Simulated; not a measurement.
The input, for the program:

```yaml
crystal:
  periodic: [false, false, false]
  atoms:
    - {symbol: C, position_ang: [0.000000, 0.000000, 0.000000]}
    - {symbol: Na, position_ang: [0.000000, 0.000000, 3.147000]}
basis:
  gaussian: {orbitals: cc-pVTZ}
magnetization: {spin_polarized: false, initial_magnetization: 3}
correlation: {method: fic_mrcisd_q, electrons: outside_noble_gas, active_space: {window: {electrons: 5, orbitals: 5}}}
```

```sh
$ dft run in.yaml --threads 1 --pin off --events-out ev --progress --plain --max-ram 2393MiB
```

Log:

```
369 factors; integrals over basis functions are off by at most 1.2e-3 eV
mean field evaluation 1: about -5429.9462 eV, gradient 7.8e0 eV
mean field evaluation 2: about -5429.9569 eV, gradient 7.8e0 eV
mean field evaluation 4: about -5429.7216 eV, gradient 9.5e0 eV
mean field evaluation 8: about -5430.3250 eV, gradient 9.0e-3 eV
mean field evaluation 16: about -5426.7991 eV, gradient 1.6e1 eV
mean field evaluation 32: about -5429.9180 eV, gradient 9.9e-1 eV
mean field evaluation 64: about -5430.3243 eV, gradient 1.0e-1 eV
mean field evaluation 96: about -5429.7380 eV, gradient 2.3e-5 eV
mean field -5430.32504677 eV, -199.5607646622 hartree, gradient 2.2e-6 eV, S^2 3.750000; 11 other end points of the search recorded, 0 dependent functions left out
reference -5430.32504677 eV, -199.5607646622 hartree; 10, 7 occupied and 54, 57 virtual orbitals, 369 factors
state -5430.69398618 eV, -199.5743229356 hartree
contracted CI cycle   1: correlation 0.00000000 eV, 0.0000000000 hartree, residual 1.37e1 eV
contracted CI cycle   2: correlation -2.46151652 eV, -0.0904590638 hartree, residual 2.84e0 eV
contracted CI cycle   3: correlation -2.58037092 eV, -0.0948268824 hartree, residual 7.18e-1 eV
contracted CI cycle   4: correlation -2.58924951 eV, -0.0951531644 hartree, residual 1.91e-1 eV
contracted CI cycle   5: correlation -2.59006959 eV, -0.0951833018 hartree, residual 6.85e-2 eV
contracted CI cycle   6: correlation -2.59015903 eV, -0.0951865887 hartree, residual 2.13e-2 eV
contracted CI cycle   7: correlation -2.59016713 eV, -0.0951868862 hartree, residual 6.65e-3 eV
contracted CI cycle   8: correlation -2.59016782 eV, -0.0951869118 hartree, residual 1.89e-3 eV
contracted CI cycle   9: correlation -2.59016788 eV, -0.0951869138 hartree, residual 5.36e-4 eV
contracted CI cycle  10: correlation -2.59016788 eV, -0.0951869140 hartree, residual 1.41e-4 eV
state -5430.69398618 eV, -199.5743229356 hartree; corrected -5433.43769510 eV, -199.6751523787 hartree
Total energy: -5433.43769510 eV, -199.6751523787 hartree
```

Natural occupations: 1.9664 1.0007 1.0000 1.0000 0.0329.

For the same geometry and basis full CI lies 95.3 meV lower.

Ran on 1 thread of Arm Neoverse V1, shared host: 2.7 s wall, 0.16 GiB peak host memory.
